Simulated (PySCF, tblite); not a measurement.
# C3H4FP: deprotonation, part 2 of 2

tblite 0.8.0 and PySCF 2.14.0. Atoms count from 0. The steps go on from the part before.

## (12) Single point (C3H4FP): PBE0-D3(BJ)/ma-def2-TZVP in cyclohexane

Geometry: PBE-D3(BJ)/ma-def2-SVP.

Job settings and geometry (Å):

```
{"job": {"kind": "sp", "xc": "PBE0", "basis": "ma-def2-TZVP", "d3": "d3bj", "grid": 2, "solvent": "cyclohexane"}, "charge": 0, "multiplicity": 1}
C     -0.945042    -0.472007     0.035070
C      0.150243     0.589722    -0.008687
F      0.107643     1.348139     1.186362
C      1.494686     0.028870    -0.183879
P      2.918925    -0.589749    -0.367960
H     -0.756431    -1.186921     0.859120
H     -0.969567    -1.031537    -0.920913
H     -1.928856     0.013171     0.189117
H     -0.047480     1.311289    -0.836116
```

The program printed:

```text
final grid: 78648 points
cycle   1  E = -557.6003897650  dE = -8.858e-05  |g| = 1.224e-02  |ddm| = 1.218e-01
cycle   2  E = -557.6003095936  dE =  8.017e-05  |g| = 2.250e-02  |ddm| = 3.596e-02
cycle   3  E = -557.6004184660  dE = -1.089e-04  |g| = 5.003e-03  |ddm| = 1.745e-02
cycle   4  E = -557.6004246612  dE = -6.195e-06  |g| = 1.401e-03  |ddm| = 4.746e-03
cycle   5  E = -557.6004251294  dE = -4.683e-07  |g| = 2.103e-04  |ddm| = 1.412e-03
cycle   6  E = -557.6004251383  dE = -8.895e-09  |g| = 3.982e-05  |ddm| = 3.870e-04
converged SCF energy = -557.6004251383
```

It took 5.9 s on 1 thread of Intel Xeon Platinum 8488C, shared host; peak memory 0.66 GiB.

## (13) Single point (C₃H₃FP−, C=CC(F)=[P-], multiplicity 1): PBE0-D3(BJ)/ma-def2-TZVP in cyclohexane

Geometry: PBE-D3(BJ)/ma-def2-SVP.

Job settings and geometry (Å):

```
{"job": {"kind": "sp", "xc": "PBE0", "basis": "ma-def2-TZVP", "d3": "d3bj", "grid": 2, "solvent": "cyclohexane"}, "charge": -1, "multiplicity": 1}
C     -1.010686    -0.399590    -0.590812
C     -0.164281     0.536483    -0.083496
F      1.676691     1.688647     0.764195
C      1.245072     0.364991     0.272204
P      2.303903    -0.942970     0.211435
H     -0.648393    -1.425116    -0.777759
H     -2.059558    -0.147725    -0.819568
H     -0.565631     1.555698     0.090109
```

The program printed:

```text
final grid: 73272 points
cycle   1  E = -557.0589017256  dE = -5.774e-04  |g| = 3.285e-02  |ddm| = 1.078e+00
cycle   2  E = -557.0583982634  dE =  5.035e-04  |g| = 5.264e-02  |ddm| = 2.173e-01
cycle   3  E = -557.0592947962  dE = -8.965e-04  |g| = 7.948e-03  |ddm| = 8.129e-02
cycle   4  E = -557.0593090143  dE = -1.422e-05  |g| = 2.156e-03  |ddm| = 1.841e-02
cycle   5  E = -557.0593098903  dE = -8.760e-07  |g| = 1.265e-03  |ddm| = 6.051e-03
cycle   6  E = -557.0593103176  dE = -4.273e-07  |g| = 2.396e-04  |ddm| = 4.872e-03
cycle   7  E = -557.0593103290  dE = -1.134e-08  |g| = 1.190e-04  |ddm| = 2.416e-03
cycle   8  E = -557.0593103329  dE = -3.905e-09  |g| = 2.408e-05  |ddm| = 5.042e-04
converged SCF energy = -557.0593103329
```

Wall time 6.3 s (1 thread of Intel Xeon Platinum 8488C, shared host); peak memory 0.64 GiB.

## (14) Relaxing the molecule with GFN2-xTB

This step treats C₃H₃FP−, `C[C-](F)C#P`.

Job settings and geometry (Å):

```
{"job": {"kind": "relax", "xc": "GFN2-xTB", "basis": "xTB"}, "charge": -1, "multiplicity": 1}
C     -0.928800    -0.478100     0.029800
C      0.139500     0.598400    -0.031700
F      0.125100     1.340500     1.189600
C      1.492200     0.043500    -0.204500
P      2.915700    -0.593600    -0.356600
H     -0.767400    -1.188600     0.850300
H     -0.969100    -1.025700    -0.931900
H     -1.917400     0.022200     0.194100
```

The program printed:

```text
step      E/eV     max force
  0    -416.46127    4.135
  1    -416.67436    2.572
  2    -416.77949    1.199
  3    -416.82514    0.914
  4    -416.86477    1.102
  5    -416.92165    0.763
  6    -416.97093    0.957
  7    -417.01433    0.963
  8    -417.04416    0.732
  9    -417.08532    0.450
 10    -417.10209    0.436
 11    -417.11837    0.319
 12    -417.12366    0.198
 13    -417.12604    0.145
 14    -417.12774    0.106
 15    -417.12863    0.076
 16    -417.12906    0.076
 17    -417.12947    0.086
 18    -417.12994    0.072
 19    -417.13034    0.061
 20    -417.13069    0.059
 21    -417.13108    0.059
 22    -417.13149    0.068
 23    -417.13180    0.050
 24    -417.13199    0.040
 25    -417.13219    0.041
 26    -417.13250    0.065
 27    -417.13294    0.076
 28    -417.13349    0.079
 29    -417.13411    0.083
 30    -417.13496    0.100
 31    -417.13639    0.181
 32    -417.13855    0.283
 33    -417.14068    0.244
 34    -417.14210    0.104
 35    -417.14271    0.082
 36    -417.14313    0.182
 37    -417.14386    0.145
 38    -417.14508    0.092
 39    -417.14589    0.085
 40    -417.14669    0.083
 41    -417.14790    0.098
 42    -417.15002    0.117
 43    -417.15258    0.147
 44    -417.15225    0.195
 45    -417.15447    0.110
 46    -417.15506    0.106
 47    -417.15621    0.151
 48    -417.15736    0.149
 49    -417.15832    0.088
 50    -417.15898    0.078
 51    -417.15943    0.086
 52    -417.15990    0.072
 53    -417.16031    0.056
 54    -417.16053    0.033
 55    -417.16059    0.018
 56    -417.16063    0.019
 57    -417.16064    0.015
 58    -417.16066    0.011
 59    -417.16067    0.015
 60    -417.16069    0.025
 61    -417.16071    0.024
 62    -417.16073    0.013
 63    -417.16074    0.007
```

Along the way: (not every step is listed)

| step | energy from step 0 (eV) | largest force (eV/Å) |
| --- | --- | --- |
| 0 | 0.0000 | 4.1348 |
| 1 | -0.2131 | 2.5720 |
| 2 | -0.3182 | 1.1991 |
| 3 | -0.3639 | 0.9136 |
| 4 | -0.4035 | 1.1016 |
| 5 | -0.4604 | 0.7632 |
| 6 | -0.5097 | 0.9574 |
| 7 | -0.5531 | 0.9627 |
| 8 | -0.5829 | 0.7317 |
| 13 | -0.6648 | 0.1453 |
| 18 | -0.6687 | 0.0720 |
| 23 | -0.6705 | 0.0498 |
| 28 | -0.6722 | 0.0790 |
| 33 | -0.6794 | 0.2444 |
| 38 | -0.6838 | 0.0915 |
| 43 | -0.6913 | 0.1467 |
| 48 | -0.6961 | 0.1491 |
| 53 | -0.6990 | 0.0564 |
| 58 | -0.6994 | 0.0112 |
| 59 | -0.6994 | 0.0152 |
| 60 | -0.6994 | 0.0252 |
| 61 | -0.6994 | 0.0243 |
| 62 | -0.6995 | 0.0128 |
| 63 | -0.6995 | 0.0073 |

Distances of close pairs at the start and the end, largest changes first:

| bond | before (Å) | after (Å) | change (Å) |
| --- | --- | --- | --- |
| C1–C3 | 1.472 | 1.315 | -0.157 |
| C3–P4 | 1.567 | 1.602 | +0.035 |
| C0–H7 | 1.120 | 1.097 | -0.024 |
| C0–C1 | 1.518 | 1.497 | -0.021 |
| C0–H6 | 1.107 | 1.088 | -0.020 |
| C1–F2 | 1.429 | 1.421 | -0.008 |
| C0–H5 | 1.097 | 1.096 | -0.001 |

The next job starts from the end point, and lists it.

## (15) Infrared spectrum with GFN2-xTB

Job settings and geometry (Å):

```
{"job": {"kind": "ir", "xc": "GFN2-xTB", "basis": "xTB"}, "charge": -1, "multiplicity": 1}
C     -0.948608    -0.494494     0.061411
C      0.317301     0.241147     0.371188
F      0.103399     1.246166     1.352909
C      1.512199     0.051926    -0.143980
P      2.917293    -0.271456    -0.842620
H     -1.354632    -0.983415     0.954866
H     -0.737574    -1.253352    -0.688483
H     -1.719661     0.181991    -0.326191
```

The program printed:

```text
mode    cm-1     km/mol
  1     116.0      3.63
  2     117.7      0.11
  3     210.3      1.08
  4     235.3      5.75
  5     326.2      2.03
  6     468.7      7.08
  7     656.5     49.25
  8     907.4     73.06
  9    1025.8      2.51
 10    1064.1    170.02
 11    1193.6    105.10
 12    1380.5     33.18
 13    1481.6      0.00
 14    1504.6     12.40
 15    1811.0     67.87
 16    2878.5    102.35
 17    2914.7    224.67
 18    3033.6     37.68
ZPE 127.558  H(298)-E 146.341  G(298)-E 48.165 kJ/mol  S 329.29 J/(mol K)
```

The strongest bands and the atoms that carry them (share of the mass-weighted mode):

| cm⁻¹ | km/mol | atoms |
| --- | --- | --- |
| 656 | 49.2 | F2 32 %, C0 31 %, P4 21 % |
| 907 | 73.1 | C1 27 %, H6 19 %, F2 16 %, C0 11 % |
| 1064 | 170.0 | C1 45 %, H6 27 %, C0 19 % |
| 1194 | 105.1 | C1 44 %, C3 17 %, C0 15 %, P4 13 % |
| 1811 | 67.9 | C3 64 %, C1 31 % |
| 2878 | 102.3 | H7 47 %, H5 44 % |
| 2915 | 224.7 | H5 50 %, H7 46 % |
| 3034 | 37.7 | H6 93 % |

## (16) Relaxing the molecule at PBE-D3(BJ)/ma-def2-SVP

This step treats C₃H₃FP−, `C[C-](F)C#P`.

Settings changed since step 15:

```diff
@@ -1,2 +1,2 @@
-{"job": {"kind": "ir", "xc": "GFN2-xTB", "basis": "xTB"}, "charge": -1, "multiplicity": 1}
+{"job": {"xc": "PBE", "basis": "ma-def2-SVP", "d3": "d3bj", "grid": 1, "kind": "geom"}, "charge": -1, "multiplicity": 1}
 C     -0.948608    -0.494494     0.061411
```

The program printed:

```text
step   0  E = -556.63691996  max force = 0.032055
step   1  E = -556.64011105  max force = 0.005657
step   2  E = -556.64018076  max force = 0.001097
step   3  E = -556.64018721  max force = 0.000208
optimisation converged
```

Wall time 15 s (1 thread of Intel Xeon Platinum 8488C, shared host).

Step by step:

| step | energy from step 0 (eV) | largest force component (eV/Å) |
| --- | --- | --- |
| 0 | 0.0000 | 1.6483 |
| 1 | -0.0868 | 0.2909 |
| 2 | -0.0887 | 0.0564 |
| 3 | -0.0889 | 0.0107 |

Close pairs (by a distance rule), those that changed most:

| bond | before (Å) | after (Å) | change (Å) |
| --- | --- | --- | --- |
| C3–P4 | 1.602 | 1.635 | +0.033 |
| C1–C3 | 1.315 | 1.347 | +0.033 |
| C0–H7 | 1.097 | 1.120 | +0.024 |
| C0–H5 | 1.096 | 1.120 | +0.024 |
| C0–H6 | 1.088 | 1.108 | +0.021 |
| C1–F2 | 1.421 | 1.429 | +0.008 |
| C0–C1 | 1.497 | 1.489 | -0.007 |

The next job starts from the end point, and lists it.

| at the end point | value |
| --- | --- |
| point group (found at 0.08 Å tolerance) | Cs |
| rotational constants (GHz, main isotopes) | 9.428, 2.002, 1.669 |

## (17) Harmonic vibrations (C₃H₃FP−, C[C-](F)C#P, multiplicity 1): PBE-D3(BJ)/ma-def2-SVP

Job settings and geometry (Å):

```
{"job": {"xc": "PBE", "basis": "ma-def2-SVP", "d3": "d3bj", "grid": 2, "kind": "hessian"}, "charge": -1, "multiplicity": 1}
C     -0.962241    -0.484031     0.073531
C      0.316881     0.222579     0.359621
F      0.129375     1.238475     1.346744
C      1.541569     0.028917    -0.167996
P      3.009999    -0.238364    -0.835208
H     -1.394762    -0.987067     0.976086
H     -0.784560    -1.265155    -0.692160
H     -1.759882     0.198141    -0.318123
```

The program printed:

```text
coarse grid: 7832 points
cycle   1  E = -556.4371822295  dE =  3.268e-01  |g| = 6.046e-01  |ddm| = 4.507e+00
cycle   2  E = -555.9530297995  dE =  4.842e-01  |g| = 1.326e+00  |ddm| = 5.434e+00
cycle   3  E = -556.4724471490  dE = -5.194e-01  |g| = 4.668e-01  |ddm| = 4.281e+00
cycle   4  E = -556.5478571835  dE = -7.541e-02  |g| = 8.571e-02  |ddm| = 8.710e-01
cycle   5  E = -556.5469741741  dE =  8.830e-04  |g| = 9.790e-02  |ddm| = 3.029e-01
cycle   6  E = -556.5497379206  dE = -2.764e-03  |g| = 1.753e-02  |ddm| = 2.143e-01
cycle   7  E = -556.5498045748  dE = -6.665e-05  |g| = 8.042e-03  |ddm| = 4.787e-02
cycle   8  E = -556.5498190306  dE = -1.446e-05  |g| = 1.241e-03  |ddm| = 1.689e-02
cycle   9  E = -556.5498195772  dE = -5.466e-07  |g| = 3.370e-04  |ddm| = 3.844e-03
final grid: 73272 points
cycle  10  E = -556.6401221374  dE =  1.788e-05  |g| = 1.476e-02  |ddm| = 7.916e-02
cycle  11  E = -556.6394539805  dE =  6.682e-04  |g| = 4.812e-02  |ddm| = 8.933e-02
cycle  12  E = -556.6401518582  dE = -6.979e-04  |g| = 9.377e-03  |ddm| = 8.314e-02
cycle  13  E = -556.6401797259  dE = -2.787e-05  |g| = 1.063e-03  |ddm| = 1.347e-02
cycle  14  E = -556.6401800165  dE = -2.906e-07  |g| = 3.302e-04  |ddm| = 2.858e-03
cycle  15  E = -556.6401800475  dE = -3.099e-08  |g| = 9.524e-05  |ddm| = 9.792e-04
cycle  16  E = -556.6401800504  dE = -2.914e-09  |g| = 4.275e-05  |ddm| = 3.305e-04
cycle  17  E = -556.6401800509  dE = -5.004e-10  |g| = 6.631e-06  |ddm| = 7.457e-05
cycle  18  E = -556.6401800509  dE = -1.125e-11  |g| = 1.834e-06  |ddm| = 2.438e-05
converged SCF energy = -556.6401800509

mode    cm-1
  1     126.1
  2     143.5
  3     220.7
  4     336.2
  5     404.8
  6     539.9
  7     619.1
  8     857.8
  9     987.6
 10    1045.5
 11    1136.0
 12    1322.4
 13    1375.7
 14    1404.8
 15    1702.9
 16    2853.0
 17    2867.1
 18    3051.5
ZPE 125.576  H(298)-E 143.577  G(298)-E 47.133 kJ/mol  S 323.47 J/(mol K)
```

Run time: 74 s. Hardware: 1 thread of Intel Xeon Platinum 8488C, shared host; peak memory 1.5 GiB.

Zero-point energy 125.58 kJ/mol (xTB gave 127.56).

## (18) Single point (C₃H₃FP−, C[C-](F)C#P, multiplicity 1): PBE0-D3(BJ)/ma-def2-TZVP

Geometry: PBE-D3(BJ)/ma-def2-SVP.

Settings changed since step 17:

```diff
@@ -1,2 +1,2 @@
-{"job": {"xc": "PBE", "basis": "ma-def2-SVP", "d3": "d3bj", "grid": 2, "kind": "hessian"}, "charge": -1, "multiplicity": 1}
+{"job": {"kind": "sp", "xc": "PBE0", "basis": "ma-def2-TZVP", "d3": "d3bj", "grid": 2}, "charge": -1, "multiplicity": 1}
 C     -0.962241    -0.484031     0.073531
```

The program printed:

```text
coarse grid: 7832 points
cycle   1  E = -556.9382910996  dE =  3.715e-01  |g| = 5.621e-01  |ddm| = 2.606e+00
cycle   2  E = -556.8512636744  dE =  8.703e-02  |g| = 8.606e-01  |ddm| = 6.524e+00
cycle   3  E = -557.0100833053  dE = -1.588e-01  |g| = 1.789e-01  |ddm| = 4.042e+00
cycle   4  E = -557.0182752427  dE = -8.192e-03  |g| = 8.233e-02  |ddm| = 4.440e-01
cycle   5  E = -557.0199867539  dE = -1.712e-03  |g| = 2.826e-02  |ddm| = 1.524e-01
cycle   6  E = -557.0201805025  dE = -1.937e-04  |g| = 4.557e-03  |ddm| = 6.232e-02
cycle   7  E = -557.0201852055  dE = -4.703e-06  |g| = 2.471e-03  |ddm| = 1.553e-02
final grid: 73272 points
cycle   8  E = -557.0178453359  dE = -1.818e-05  |g| = 1.057e-02  |ddm| = 1.479e-01
cycle   9  E = -557.0177053727  dE =  1.400e-04  |g| = 2.331e-02  |ddm| = 4.209e-02
cycle  10  E = -557.0178745443  dE = -1.692e-04  |g| = 2.851e-03  |ddm| = 3.297e-02
cycle  11  E = -557.0178767487  dE = -2.204e-06  |g| = 7.501e-04  |ddm| = 4.966e-03
cycle  12  E = -557.0178768775  dE = -1.288e-07  |g| = 2.204e-04  |ddm| = 1.416e-03
cycle  13  E = -557.0178768883  dE = -1.080e-08  |g| = 5.778e-05  |ddm| = 5.054e-04
cycle  14  E = -557.0178768891  dE = -7.784e-10  |g| = 2.221e-05  |ddm| = 1.020e-04
converged SCF energy = -557.0178768891
```

It took 7.3 s on 1 thread of Intel Xeon Platinum 8488C, shared host; peak memory 0.63 GiB.

## (19) Single point (C₃H₃FP radical): PBE0-D3(BJ)/ma-def2-TZVP

Geometry: PBE-D3(BJ)/ma-def2-SVP, that of another charge or spin state.

Settings changed since step 18:

```diff
@@ -1,2 +1,2 @@
-{"job": {"kind": "sp", "xc": "PBE0", "basis": "ma-def2-TZVP", "d3": "d3bj", "grid": 2}, "charge": -1, "multiplicity": 1}
+{"job": {"kind": "sp", "xc": "PBE0", "basis": "ma-def2-TZVP", "d3": "d3bj", "grid": 2}, "charge": 0, "multiplicity": 2}
 C     -0.962241    -0.484031     0.073531
```

The program printed:

```text
final grid: 73272 points
cycle   1  E = -556.9524172123  dE = -1.851e-02  |g| = 1.557e-01  |ddm| = 1.834e+00
cycle   2  E = -556.9528386291  dE = -4.214e-04  |g| = 1.728e-01  |ddm| = 7.264e-01
cycle   3  E = -556.9643576758  dE = -1.152e-02  |g| = 6.496e-02  |ddm| = 3.448e-01
cycle   4  E = -556.9662732187  dE = -1.916e-03  |g| = 1.716e-02  |ddm| = 7.390e-02
cycle   5  E = -556.9664608975  dE = -1.877e-04  |g| = 8.568e-03  |ddm| = 2.063e-02
cycle   6  E = -556.9665847258  dE = -1.238e-04  |g| = 3.463e-03  |ddm| = 2.088e-02
cycle   7  E = -556.9666305745  dE = -4.585e-05  |g| = 2.052e-03  |ddm| = 1.276e-02
cycle   8  E = -556.9666460734  dE = -1.550e-05  |g| = 1.405e-03  |ddm| = 6.795e-03
cycle   9  E = -556.9666593227  dE = -1.325e-05  |g| = 9.315e-04  |ddm| = 8.786e-03
cycle  10  E = -556.9666642044  dE = -4.882e-06  |g| = 7.405e-04  |ddm| = 6.330e-03
cycle  11  E = -556.9666659135  dE = -1.709e-06  |g| = 1.709e-04  |ddm| = 4.189e-03
cycle  12  E = -556.9666660847  dE = -1.713e-07  |g| = 1.180e-04  |ddm| = 1.313e-03
cycle  13  E = -556.9666661144  dE = -2.966e-08  |g| = 6.470e-05  |ddm| = 4.731e-04
cycle  14  E = -556.9666661205  dE = -6.162e-09  |g| = 3.867e-05  |ddm| = 2.015e-04
converged SCF energy = -556.9666661205
```

Wall time 15 s (1 thread of Intel Xeon Platinum 8488C, shared host); peak memory 0.64 GiB.

## (20) Single point (C3H3FP−, C[C-](F)C#P, multiplicity 1): PBE0-D3(BJ)/ma-def2-TZVP in cyclohexane

Geometry: PBE-D3(BJ)/ma-def2-SVP.

Settings changed since step 19:

```diff
@@ -1,2 +1,2 @@
-{"job": {"kind": "sp", "xc": "PBE0", "basis": "ma-def2-TZVP", "d3": "d3bj", "grid": 2}, "charge": 0, "multiplicity": 2}
+{"job": {"kind": "sp", "xc": "PBE0", "basis": "ma-def2-TZVP", "d3": "d3bj", "grid": 2, "solvent": "cyclohexane"}, "charge": -1, "multiplicity": 1}
 C     -0.962241    -0.484031     0.073531
```

The program printed:

```text
final grid: 73272 points
cycle   1  E = -557.0607743646  dE = -7.072e-04  |g| = 2.459e-02  |ddm| = 1.100e+00
cycle   2  E = -557.0606028190  dE =  1.715e-04  |g| = 3.649e-02  |ddm| = 1.595e-01
cycle   3  E = -557.0609857420  dE = -3.829e-04  |g| = 6.121e-03  |ddm| = 9.017e-02
cycle   4  E = -557.0609948429  dE = -9.101e-06  |g| = 7.612e-04  |ddm| = 1.774e-02
cycle   5  E = -557.0609949448  dE = -1.019e-07  |g| = 4.266e-04  |ddm| = 4.753e-03
cycle   6  E = -557.0609949856  dE = -4.078e-08  |g| = 2.874e-04  |ddm| = 1.227e-03
cycle   7  E = -557.0609950097  dE = -2.405e-08  |g| = 2.192e-05  |ddm| = 6.688e-04
cycle   8  E = -557.0609950098  dE = -1.165e-10  |g| = 1.350e-05  |ddm| = 1.018e-04
converged SCF energy = -557.0609950098
```

Run time: 6.2 s. Hardware: 1 thread of Intel Xeon Platinum 8488C, shared host; peak memory 0.64 GiB.

## (21) Deprotonation: PBE0-D3(BJ)/ma-def2-TZVP

This step combines the energies above: geometries from PBE-D3(BJ)/ma-def2-SVP, zero-point and thermal terms from PBE-D3(BJ)/ma-def2-SVP.

Job settings and geometry (Å):

```
{"job": {"kind": "ac", "geom": {"xc": "PBE", "basis": "ma-def2-SVP", "d3": "d3bj", "grid": 1}, "hess": 1, "level": {"xc": "PBE0", "basis": "ma-def2-TZVP", "d3": "d3bj", "solvents": ["cyclohexane"]}}, "charge": 0, "multiplicity": 1}
C     -0.945042    -0.472007     0.035070
C      0.150243     0.589722    -0.008687
F      0.107643     1.348139     1.186362
C      1.494686     0.028870    -0.183879
P      2.918925    -0.589749    -0.367960
H     -0.756431    -1.186921     0.859120
H     -0.969567    -1.031537    -0.920913
H     -1.928856     0.013171     0.189117
H     -0.047480     1.311289    -0.836116
```

Output (the driver's rows laid out field by field):

```text
deprotonation site by site, PBE0-D3(BJ)/ma-def2-TZVP // PBE-D3(BJ)/ma-def2-SVP

row 1
  formula                 C3H3FP
  charge                  -1
  multiplicity            1
  smiles                  C=CC(F)=[P-]
  kept                    no
  pieces                  1
  point_group             Cs
  atom                    0
  element                 C
  bonds                   0 1; 0 5; 0 6; 1 3; 1 7; 2 3; 3 4
  electronic              1530.75
  enthalpy                1500.41
  free_energy             1468.58
  solution                cyclohexane 1358.53
  share_gas               0.04091
  share_solution          cyclohexane 0.1062

row 2
  formula                 C3H3FP
  charge                  -1
  multiplicity            1
  smiles                  C[C-](F)C#P
  kept                    yes
  pieces                  1
  point_group             Cs
  atom                    1
  element                 C
  electronic              1523.78
  enthalpy                1494.72
  free_energy             1460.76
  solution                cyclohexane 1353.25
  vertical_detachment_ev  1.394
  share_gas               0.9591
  share_solution          cyclohexane 0.8938
```

Wall time 6.4 min (1 thread of Intel Xeon Platinum 8488C, shared host); peak memory 0.64 GiB.

Energy needed to remove a proton (kJ/mol, gas phase, 298 K for the thermal columns):

| site | product | electronic | enthalpy | free energy |
| --- | --- | --- | --- | --- |
| C0 | C=CC(F)=[P-] (rearranged) | 1530.8 | 1500.4 | 1468.6 |
| C1 | C[C-](F)C#P | 1523.8 | 1494.7 | 1460.8 |

Free energies in a continuum (kJ/mol, same sign; the bare proton is left unsolvated, so these are no solution acidities or basicities): cyclohexane: C0 1358.5, C1 1353.2.

## (22) What came out

This closing draws on all 2 parts.

| quantity | value |
| --- | --- |
| strongest single infrared mode (GFN2-xTB) | 884 cm⁻¹, 47 km/mol |
| zero-point energy (GFN2-xTB) | 38.9 kcal/mol |
| point group | C1 |
| rotational constants (main isotopes) | 8.58, 2.11, 1.78 GHz |
| ΔH of deprotonation, C0 (PBE0-D3(BJ)/ma-def2-TZVP) | 1500.4 kJ/mol |
| ΔH of deprotonation, C1 (PBE0-D3(BJ)/ma-def2-TZVP) | 1494.7 kJ/mol |

What this shows: No mode is imaginary among the 21: a minimum at this level. The strongest single mode, at 884 cm⁻¹, is carried by C1, F2, H6. Unscaled tight-binding wavenumbers are off by several per cent, some by more. Its intensities can rank the bands wrongly. Over 9 steps the energy fell by 0.052 eV; of the close pairs, C1–F2 changed most, 1.393 to 1.416 Å (PBE/ma-def2-SVP). At PBE0-D3(BJ)/ma-def2-TZVP the ΔH of deprotonation runs from 1494.7 kJ/mol (C1) to 1500.4 kJ/mol (C0).
